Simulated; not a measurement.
Species: sum formula Si2N3H9 (charge 0, singlet). SMILES: N[SiH2][SiH](N)N
Coordinates optimised at B3LYP-D3(BJ)/def2-TZVP:
```
Si
N 1 1.7245
H 2 1.0077 1 119.29
H 2 1.0087 3 111.21 1 -146.34
N 1 1.7286 2 106.73 3 147.55
H 5 1.0085 1 120.34 2 165.83
H 5 1.0099 6 111.18 1 -147.12
H 1 1.4917 2 103.53 3 24.17
Si 1 2.3495 8 111.49 2 124.57
N 9 1.7350 1 105.12 8 -175.69
H 10 1.0085 9 121.12 1 175.09
H 10 1.0089 11 110.86 9 -144.91
H 9 1.4862 10 108.00 11 55.11
H 9 1.4973 13 105.52 10 122.90
```
Charge 0, spin multiplicity 1.


Property: enthalpy of formation at 298 K (from the atomisation energy, B3LYP-D3(BJ)/def2-TZVP harmonic zero-point and thermal terms from the program, and the atoms' enthalpies of formation in the G2/97 table, which holds older values for B and Si; no spin-orbit terms, and no core term in the frozen-core levels), in eV. Valence correlation only, unless marked. Open shells are spin-unrestricted. No spin-orbit coupling. Non-relativistic. The coupled-cluster limit lacks core correlation, which all-electron functionals hold. Basis-set limits of correlation are two-point, X^-3; Hartree-Fock from the larger set.

```csv
level,program,enthalpy of formation at 298 K (eV)
BHLYP-D3(BJ)/def2-TZVPD,unnamed code + dftd3,-0.81
BHLYP/def2-TZVPD,unnamed code,-0.34
r2SCANh/def2-TZVPD,unnamed code,-1.11
wB97X-V/def2-TZVPD,unnamed code,-2.25
```

Predict the CCSD(T)/CBS(cc-pV(T+d)Z,cc-pV(Q+d)Z) result.

-1.97 eV
